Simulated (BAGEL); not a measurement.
# CASPT2(8,5)/6-31G(d) (density fitting with qzvpp-jkfit, spherical functions) run of HS− (hydrosulfide)

What is the energy change on altering one bond length of HS− (hydrosulfide) at CASPT2(8,5)/6-31G* (density fitting with qzvpp-jkfit, spherical functions)? 

The results are computed with BAGEL 1.2.2.

1 further run of the same task is left out (set aside as unsound or not needed). Runs told in other sessions of the task aren't counted.

## 1. The structure to begin with

HS−: 2 atoms, total charge -1, spin state singlet. SMILES: `[SH-]`. The coordinates come from a PBE0-D4/def2-TZVPD relaxation.

Bond lengths: S1–H2 1.346 Å.

## 2. A single-point energy at CASPT2(8,5)/6-31G(d) (density fitting with qzvpp-jkfit, spherical functions)

Contents of calc.json:

```json
{ "bagel" : [

{
  "title" : "molecule",
  "basis" : "6-31gs.json",
  "df_basis" : "qzvpp-jkfit",
  "angstrom" : true,
  "geometry" : [
    { "atom" : "S", "xyz" : [       0.574700,      -0.187900,       0.295500 ] },
    { "atom" : "H", "xyz" : [      -0.574700,       0.187900,      -0.295500 ] }
  ]
},

{
  "title" : "hf",
  "charge" : -1
},

{
  "title" : "casscf",
  "nstate" : 1,
  "nact" : 5,
  "nclosed" : 5,
  "charge" : -1,
  "maxiter" : 200,
  "natocc" : true
},

{
  "title" : "print",
  "file" : "orbitals.molden",
  "orbitals" : true
},

{
  "title" : "smith",
  "method" : "caspt2",
  "ms" : true,
  "xms" : true,
  "sssr" : true,
  "shift" : 0.0,
  "ncore" : 5
}

]}
```

The basis set 6-31G* is read from a file made from the Basis Set Exchange's data (not shown).

On the command line:

```sh
BAGEL_NUM_THREADS=1 BAGEL calc.json > calc.out
```

The program printed:

```text
* using 1 threads per process

  ===============================================================
  ===============================================================

  *** Geometry ***

  { "atom" : "S", "xyz" : [      1.086026,     -0.355080,      0.558414 ] },
  { "atom" : "H", "xyz" : [     -1.086026,      0.355080,     -0.558414 ] },

  Number of auxiliary basis functions:      146

  Since a DF basis is specified, we compute 2- and 3-index integrals:
    o Being stored without compression. Storage requirement is 0.000 GB

  Number of basis functions:       20
  Number of electrons      :       17

    * METHOD: MOLECULE                             0.02

  *** RHF ***

  === Nuclear Repulsion ===
     6.2905225436

      * DIIS with orbital gradients will be used.

  === RHF iteration (6-31gs.json) ===
      0       -398.04173860          0.02337186           0.00
      1       -398.08693680          0.00660288           0.00
      2       -398.09167642          0.00139127           0.00
      3       -398.09183036          0.00015891           0.00
      4       -398.09183235          0.00002840           0.00
      5       -398.09183240          0.00000651           0.00
      6       -398.09183241          0.00000084           0.00
      7       -398.09183241          0.00000010           0.00
      8       -398.09183241          0.00000002           0.00
      9       -398.09183241          0.00000000           0.00
    * SCF iteration converged.

    * Permanent dipole moment:
           (    0.304413,    -0.099529,     0.156524) a.u.

    * METHOD: HF                                   0.04

  ---------------------------
      CASSCF calculation
  ---------------------------

    * nstate   :      1
    * nclosed  :      5
    * nact     :      5
    * nvirt    :     10
  === CASSCF iteration (6-31gs.json) ===

    * Using the second-order algorithm

      0  0      -398.09914906     2.80e-03      0.00

      1  0      -398.10825406     1.72e-03      0.01

      2  0      -398.10894491     3.09e-04      0.01

      3  0      -398.10897465     9.61e-05      0.01

      4  0      -398.10898026     5.06e-05      0.01

      5  0      -398.10898160     2.63e-05      0.00

      6  0      -398.10898193     1.32e-05      0.00

      7  0      -398.10898201     6.58e-06      0.00

      8  0      -398.10898203     3.25e-06      0.00

      9  0      -398.10898203     1.59e-06      0.00

     10  0      -398.10898203     7.82e-07      0.00

     11  0      -398.10898203     3.83e-07      0.00

     12  0      -398.10898203     1.88e-07      0.00

     13  0      -398.10898203     9.17e-08      0.00

     14  0      -398.10898203     4.49e-08      0.00

     15  0      -398.10898203     2.20e-08      0.00

     16  0      -398.10898203     1.08e-08      0.00

     17  0      -398.10898203     5.37e-09      0.00

    * Second-order optimization converged. *

     guess   0:   closed 1111.                open .....

  === FCI iteration ===

      0  0      -398.09159429     3.09e-02      0.00
      1  0      -398.10876547     3.27e-03      0.00
      2  0      -398.10897806     4.30e-04      0.00
      3  0      -398.10898197     5.68e-05      0.00
      4  0      -398.10898203     5.68e-06      0.00
      5  0      -398.10898203     5.56e-07      0.00
      6  0 *    -398.10898203     4.99e-15      0.00

     * ci vector, state   0, <S^2> = 0.0000
       2222.     0.9934709295
       222.2    -0.1103429137

    * METHOD: CASSCF                               0.09

    * METHOD: PRINT                                0.00

  === SMITH program ===

    * freezing 5 orbitals

    * Approximate memory requirement for SMITH calulation per MPI process:
      o Storage requirement for T-amplitude, lambda, and residual is 0.00 GB
      o Storage requirement for MO integrals is 0.00 GB
    * Calculating and saving rdm4f

    * Zeroth order energy : state  0       -1.9560734583

    * CASPT2 iteration is performed using redundant basis

      ---- iteration ----

        0    -0.10299982     0.01332437      0.00
        1    -0.10358357     0.00150389      0.00
        2    -0.10359907     0.00012143      0.00
        3    -0.10359915     0.00001804      0.00
        4    -0.10359915     0.00000198      0.00
        5    -0.10359915     0.00000027      0.00

      -------------------

    * CASPT2 energy : state  0     -398.2125811848
        reference weight              0.9593433000

    * METHOD: SMITH                                0.04

  ===============================================================
```

Run time: 0.32 s. Hardware: 1 thread of Intel Xeon 6975P-C (Granite Rapids), shared host.

## 3. The distorted shape, same level

Contents of input.json:

```json
{ "bagel" : [

{
  "title" : "molecule",
  "basis" : "6-31gs.json",
  "df_basis" : "qzvpp-jkfit",
  "angstrom" : true,
  "geometry" : [
    { "atom" : "S", "xyz" : [       0.919557,      -0.300652,       0.472819 ] },
    { "atom" : "H", "xyz" : [      -0.574700,       0.187900,      -0.295500 ] }
  ]
},

{ "title" : "hf", "charge" : -1 },

{ "title" : "casscf", "nstate" : 1, "nact" : 5, "nclosed" : 5, "charge" : -1, "maxiter" : 200, "natocc" : true },

{ "title" : "print", "file" : "orbitals.molden", "orbitals" : true },

{ "title" : "smith", "method" : "caspt2", "ms" : true, "xms" : true, "sssr" : true, "shift" : 0.0, "ncore" : 5 }

]}
```

The basis set 6-31G* is read from a file made from the Basis Set Exchange's data (not shown).

On the command line:

```sh
BAGEL_NUM_THREADS=1 BAGEL input.json > input.out
```

The program printed:

```text
* using 1 threads per process

  ===============================================================
  ===============================================================

  *** Geometry ***

  { "atom" : "S", "xyz" : [      1.737711,     -0.568150,      0.893498 ] },
  { "atom" : "H", "xyz" : [     -1.086026,      0.355080,     -0.558414 ] },

  Number of auxiliary basis functions:      146

  Since a DF basis is specified, we compute 2- and 3-index integrals:
    o Being stored without compression. Storage requirement is 0.000 GB

  Number of basis functions:       20
  Number of electrons      :       17

    * METHOD: MOLECULE                             0.01

  *** RHF ***

  === Nuclear Repulsion ===
     4.8387437828

      * DIIS with orbital gradients will be used.

  === RHF iteration (6-31gs.json) ===
      0       -397.98337315          0.02848215           0.00
      1       -398.03920610          0.00944785           0.00
      2       -398.04914079          0.00173625           0.00
      3       -398.04941833          0.00018920           0.00
      4       -398.04942380          0.00003627           0.00
      5       -398.04942401          0.00000392           0.00
      6       -398.04942401          0.00000090           0.00
      7       -398.04942401          0.00000014           0.00
      8       -398.04942401          0.00000003           0.00
      9       -398.04942401          0.00000001           0.00
    * SCF iteration converged.

    * Permanent dipole moment:
           (   -0.080689,     0.026381,    -0.041489) a.u.

    * METHOD: HF                                   0.02

  ---------------------------
      CASSCF calculation
  ---------------------------

    * nstate   :      1
    * nclosed  :      5
    * nact     :      5
    * nvirt    :     10
  === CASSCF iteration (6-31gs.json) ===

    * Using the second-order algorithm

      0  0      -398.06920955     6.08e-03      0.00

      1  0      -398.07991338     1.48e-03      0.00

      2  0      -398.08008804     3.19e-04      0.00

      3  0      -398.08009113     6.90e-05      0.00

      4  0      -398.08009123     1.46e-05      0.00

      5  0      -398.08009123     3.02e-06      0.00

      6  0      -398.08009123     6.22e-07      0.00

      7  0      -398.08009123     1.28e-07      0.00

      8  0      -398.08009123     2.61e-08      0.00

      9  0      -398.08009123     5.35e-09      0.00

    * Second-order optimization converged. *

     guess   0:   closed 1111.                open .....

  === FCI iteration ===

      0  0      -398.04844691     3.16e-02      0.00
      1  0      -398.07966586     3.70e-03      0.00
      2  0      -398.08007825     6.83e-04      0.00
      3  0      -398.08009104     8.90e-05      0.00
      4  0      -398.08009123     4.77e-06      0.00
      5  0      -398.08009123     1.43e-06      0.00
      6  0 *    -398.08009123     5.51e-15      0.00

     * ci vector, state   0, <S^2> = -0.0000
       2222.    -0.9791104729
       222.2     0.2001310183

    * METHOD: CASSCF                               0.04

    * METHOD: PRINT                                0.00

  === SMITH program ===

    * freezing 5 orbitals

    * Approximate memory requirement for SMITH calulation per MPI process:
      o Storage requirement for T-amplitude, lambda, and residual is 0.00 GB
      o Storage requirement for MO integrals is 0.00 GB
    * Calculating and saving rdm4f

    * Zeroth order energy : state  0       -1.7750935074

    * CASPT2 iteration is performed using redundant basis

      ---- iteration ----

        0    -0.10007331     0.00893275      0.00
        1    -0.10035837     0.00068258      0.01
        2    -0.10036209     0.00005270      0.01
        3    -0.10036211     0.00000462      0.01
        4    -0.10036211     0.00000031      0.01

      -------------------

    * CASPT2 energy : state  0     -398.1804533412
        reference weight              0.9594297136

    * METHOD: SMITH                                0.04

  ===============================================================
```

Run time: 0.26 s. Hardware: 1 thread of Intel Xeon 6975P-C (Granite Rapids), shared host.

## 4. Outcome

At CASPT2(8,5)/6-31G* (density fitting with qzvpp-jkfit, spherical functions), 5 core orbitals frozen:

| quantity | value |
| --- | --- |
| first shape: total energy | -398.21258 Eh |
| distorted shape: total energy | -398.18045 Eh |
| energy change with the S1–H2 bond stretched from 1.346 to 1.750 Å | 0.874 eV |

What this shows: With the S1–H2 bond stretched from 1.346 to 1.750 Å the energy rises by 0.87 eV (20.2 kcal/mol). The first shape isn't relaxed at this level, so the change isn't measured from a minimum.
